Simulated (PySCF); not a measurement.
Geometries of 6 isomers of C5H5N, from PBE0-D3(BJ)/def2-SVP geometry optimisation, gas phase (PySCF). One conformer each, no zero-point energy, no frequencies.

Question: Which isomer lies lowest at this level?
A.
```xyz
11
angstrom
N     -2.377    0.645   -3.370
C     -1.835    0.236   -2.429
C     -1.177   -0.274   -1.281
C     -1.592   -0.259    0.161
C     -0.331    0.409   -0.262
C      0.253   -0.684   -1.086
H     -1.541   -1.203    0.721
H     -2.435    0.389    0.422
H     -0.058    1.462   -0.218
H      0.450   -1.662   -0.625
H      0.958   -0.393   -1.871
```
B.
```xyz
11
angstrom
C     -1.175    1.873   -0.203
C     -0.814    0.720   -0.098
C     -0.334   -0.631    0.025
C     -1.181   -1.677    0.047
N      1.043   -0.894    0.129
C      1.882    0.058    0.118
H     -1.512    2.889   -0.295
H     -0.767   -2.683    0.142
H     -2.261   -1.539   -0.028
H      2.949   -0.183    0.200
H      1.602    1.124    0.029
```
C.
```xyz
11
angstrom
C     -2.073    0.011    0.320
C     -0.754    0.250    0.286
C      0.185   -0.600   -0.415
C      1.521   -0.401   -0.479
C      2.175    0.695    0.152
N      2.715    1.586    0.662
H     -2.510   -0.853   -0.190
H     -2.758    0.672    0.856
H     -0.342    1.122    0.806
H     -0.223   -1.473   -0.934
H      2.161   -1.094   -1.031
```
D.
```xyz
11
angstrom
C      2.337    1.206    0.404
N      1.294    0.816    1.004
C      0.333    0.042    0.470
C     -0.167   -1.163    0.202
C     -1.042   -0.039    0.034
C     -2.198    0.549   -0.274
H      3.060    1.829    0.948
H      2.563    0.957   -0.647
H     -0.029   -2.241    0.225
H     -3.046   -0.042   -0.623
H     -2.316    1.630   -0.182
```
E.
```xyz
11
angstrom
N      2.943    1.499   -0.365
C      2.169    0.653   -0.213
C      1.185   -0.408   -0.020
C     -0.207    0.088    0.023
C     -1.074    1.049   -0.024
C     -1.634   -0.333    0.175
H      1.419   -0.949    0.913
H      1.293   -1.151   -0.830
H     -1.305    2.105   -0.130
H     -2.146   -0.841   -0.658
H     -2.015   -0.633    1.165
```
F.
```xyz
11
angstrom
N      1.711    0.007    2.165
C      1.207   -0.109    1.128
C      0.578   -0.255   -0.172
C     -0.907   -0.407   -0.310
C     -1.321    0.896    0.289
C     -0.263    0.836   -0.762
H      1.188   -0.829   -0.880
H     -1.466   -1.177   -0.839
H     -1.048    1.131    1.327
H     -2.295    1.286   -0.026
H     -0.181    1.305   -1.741
```

Answer: C. That is `C=C/C=C\C#N`, 17.2 kcal/mol below the next.

```csv
SMILES,atoms numbered as above,E (Eh),relative (kcal/mol),relative (kJ/mol),dipole (D)
C=C/C=C\C#N,[CH2:1]=[CH:2]/[CH:3]=[CH:4]\[C:5]#[N:6],-247.75912,0.0,0.0,4.14
N#C[C@]12C[C@H]1C2,[N:1]#[C:2][C@:3]12[CH2:4][C@H:5]1[CH2:6]2,-247.73174,17.2,71.9,3.94
N#C[C@H]1[C@H]2C[C@@H]12,[N:1]#[C:2][C@H:3]1[C@H:4]2[CH2:5][C@@H:6]12,-247.72741,19.9,83.3,4.61
N#CCC1=CC1,[N:1]#[C:2][CH2:3][C:4]1=[CH:5][CH2:6]1,-247.70742,32.4,135.7,3.20
C#CC(=C)N=C,[CH:1]#[C:2][C:3](=[CH2:4])[N:5]=[CH2:6],-247.69355,41.1,172.2,1.30
C=NC1=CC1=C,[CH2:1]=[N:2][C:3]1=[CH:4][C:5]1=[CH2:6],-247.67431,53.2,222.7,3.06
```

As drawn, the lowest has a C≡N group, which the highest lacks; the highest has a three-membered ring and a C=N bond, which the lowest lacks.

Time and hardware: 6 timed runs behind this (PBE0-D3(BJ)/def2-SVP geometry optimisation; inputs of 11 atoms) took 15 to 28 s of wall time each (median 21 s), on one thread of AMD EPYC 9R45 (where recorded). Some hosts were shared, so the times are rough.
